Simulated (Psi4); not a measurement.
# MN15/def2-QZVPP (density fitting, sweep point 12) run of S2F2 (Difluorodisulfane)

What is the energy change on altering one bond length of S2F2 (Difluorodisulfane) at MN15/def2-QZVPP (density fitting, sweep point 12)? 

The results are computed with Psi4 1.11.

### Step 1. Starting point

S2F2: 4 atoms, total charge 0, spin state singlet. As SMILES, `FSSF`. The coordinates come from a PBE0-D4/def2-TZVP relaxation.

Bond lengths: F1–S2 1.631 Å, S2–S3 1.890 Å, S3–F4 1.631 Å. Angles: F1–S2–S3 108.6°, S2–S3–F4 108.6°.

### Step 2. The energy at MN15/def2-QZVPP (density fitting, sweep point 12)

File calc.in:

```
memory 1600 mb

molecule {
  0 1
  F     -1.783750    -0.199930    -0.621590
  S     -0.467670     0.764150    -0.632370
  S      1.044990    -0.276390    -0.184720
  F      1.206410    -0.287820     1.438680
  symmetry c1
}

set globals {
  basis def2-QZVPP
  puream true
  scf_type df
  dft_radial_points 99
  dft_spherical_points 590
}

energy('mn15')
print_variables()
```

The run is started by

```
$ psi4 -n 1 calc.in calc.out
```

calc.out, shortened:

```text
[...]
  Running in c1 symmetry.
[...]
  Nuclear repulsion =  230.128319113788450
[...]
  Multiplicity = 1
[...]
  Nalpha       = 25
  Nbeta        = 25
[...]
    Number of basis functions: 254
[...]
   @DF-RKS iter   1:  -995.92341922439437   -3.10552e-01   3.85812e-03 DIIS/ADIIS
[...]
   @DF-RKS iter   8:  -996.00681254075960   -2.02830e-07   4.94329e-07 DIIS
[...]
    Orbital Energies [Eh]
    ---------------------
    Doubly Occupied:
       1A    -87.961907     2A    -87.961883     3A    -24.374076
       4A    -24.374075     5A     -7.831372     6A     -7.831046
       7A     -6.021621     8A     -6.021418     9A     -6.012062
      10A     -6.011433    11A     -6.003198    12A     -6.003197
      13A     -1.263108    14A     -1.258421    15A     -0.892318
      16A     -0.712770    17A     -0.600166    18A     -0.551508
      19A     -0.549072    20A     -0.524357    21A     -0.523751
      22A     -0.490682    23A     -0.405411    24A     -0.348890
      25A     -0.340732
[...]
  @DF-RKS Final Energy:  -996.00681254075960
   => Energetics <=
    Nuclear Repulsion Energy =            230.1283191137884501
    One-Electron Energy =               -1836.4076435848724032
    Two-Electron Energy =                 651.6990183705106574
    DFT Exchange-Correlation Energy =     -41.4265064401861949
    Empirical Dispersion Energy =           0.0000000000000000
    VV10 Nonlocal Energy =                  0.0000000000000000
    Total Energy =                       -996.0068125407595971
[...]
 Multipole Moments:
 ------------------------------------------------------------------------------------
     Multipole            Electronic (a.u.)      Nuclear  (a.u.)        Total (a.u.)
 ------------------------------------------------------------------------------------
 L = 1.  Multiply by 2.5417464519 to convert [e a0] to [Debye]
 Dipole X            :         -0.4035347            0.6946095            0.2910748
 Dipole Y            :         -0.3409386            0.5868381            0.2458995
 Dipole Z            :          0.5711508           -0.9830746           -0.4119237
 Magnitude           :                                                    0.5611348
[...]
```

It took 79 s on 1 thread of Intel Xeon Platinum 8259CL at 2.50GHz (Skylake/Cascade Lake), shared host; peak memory 1.3 GiB.

### Step 3. The distorted shape at the same level

File calc.in:

```
memory 1600 mb

molecule system {
  0 1
  F     -2.836604    -0.971187    -0.612966
  S     -0.467670     0.764150    -0.632370
  S      1.044990    -0.276390    -0.184720
  F      1.206410    -0.287820     1.438680
  units angstrom
  symmetry c1
}

set {
  puream true
  scf_type df
  dft_radial_points 99
  dft_spherical_points 590
}

E = energy("mn15/def2-QZVPP")
print_variables()
```

The run is started by

```
$ psi4 -n 1 calc.in calc.out
```

calc.out, shortened:

```text
[...]
  Running in c1 symmetry.
[...]
  Nuclear repulsion =  199.515548946766842
[...]
  Multiplicity = 1
[...]
  Nalpha       = 25
  Nbeta        = 25
[...]
    Number of basis functions: 254
[...]
   @DF-RKS iter   1:  -995.56366891534446   -4.26417e-01   4.56303e-03 DIIS/ADIIS
[...]
   @DF-RKS iter  14:  -995.87638485691332   -2.18552e-07   6.07393e-07 DIIS
[...]
    Orbital Energies [Eh]
    ---------------------
    Doubly Occupied:
       1A    -88.054335     2A    -87.987579     3A    -24.435520
       4A    -24.234769     5A     -7.919163     6A     -7.859605
       7A     -6.108103     8A     -6.097739     9A     -6.096031
      10A     -6.046647    11A     -6.042335    12A     -6.031886
      13A     -1.319005    14A     -1.044591    15A     -0.949017
      16A     -0.749691    17A     -0.609923    18A     -0.590983
      19A     -0.590670    20A     -0.477587    21A     -0.454485
      22A     -0.406245    23A     -0.345862    24A     -0.345272
      25A     -0.324308
[...]
  @DF-RKS Final Energy:  -995.87638485691332
   => Energetics <=
    Nuclear Repulsion Energy =            199.5155489467668417
    One-Electron Energy =               -1774.5072662746738388
    Two-Electron Energy =                 620.4366325936335897
    DFT Exchange-Correlation Energy =     -41.3213001226398902
    Empirical Dispersion Energy =           0.0000000000000000
    VV10 Nonlocal Energy =                  0.0000000000000000
    Total Energy =                       -995.8763848569133188
[...]
 Multipole Moments:
 ------------------------------------------------------------------------------------
     Multipole            Electronic (a.u.)      Nuclear  (a.u.)        Total (a.u.)
 ------------------------------------------------------------------------------------
 L = 1.  Multiply by 2.5417464519 to convert [e a0] to [Debye]
 Dipole X            :          1.3605966            1.3279754            2.6885720
 Dipole Y            :          0.0183501            1.0508036            1.0691538
 Dipole Z            :          0.8524768           -0.9882625           -0.1357857
 Magnitude           :                                                    2.8965405
[...]
```

It took 1.7 min on 1 thread of Intel Xeon Platinum 8259CL at 2.50GHz (Skylake/Cascade Lake), shared host; peak memory 1.3 GiB.

### Step 4. Summary of results

Level: MN15/def2-QZVPP (density fitting, sweep point 12).

```
                                                         quantity          value
                                        first shape: total energy  -996.00681 Eh
                                       first shape: dipole moment         1.43 D
                                         first shape: HOMO energy       -9.27 eV
                                         first shape: LUMO energy       -0.96 eV
                                       first shape: HOMO–LUMO gap        8.31 eV
                                    distorted shape: total energy  -995.87638 Eh
                                   distorted shape: dipole moment         7.36 D
                                     distorted shape: HOMO energy       -8.82 eV
                                     distorted shape: LUMO energy       -5.62 eV
                                   distorted shape: HOMO–LUMO gap        3.21 eV
energy change with the F1–S2 bond stretched from 1.631 to 2.937 Å       3.549 eV
```

**Reading.** One bond (distorted shape) is far stretched, which a spin-restricted single reference describes badly; a broken-symmetry solution may lie lower. With the F1–S2 bond stretched from 1.631 to 2.937 Å the energy rises by 3.55 eV (82 kcal/mol). The first shape isn't relaxed at this level, so the change isn't measured from a minimum. A restricted reference can't describe the breaking bond well at this length.
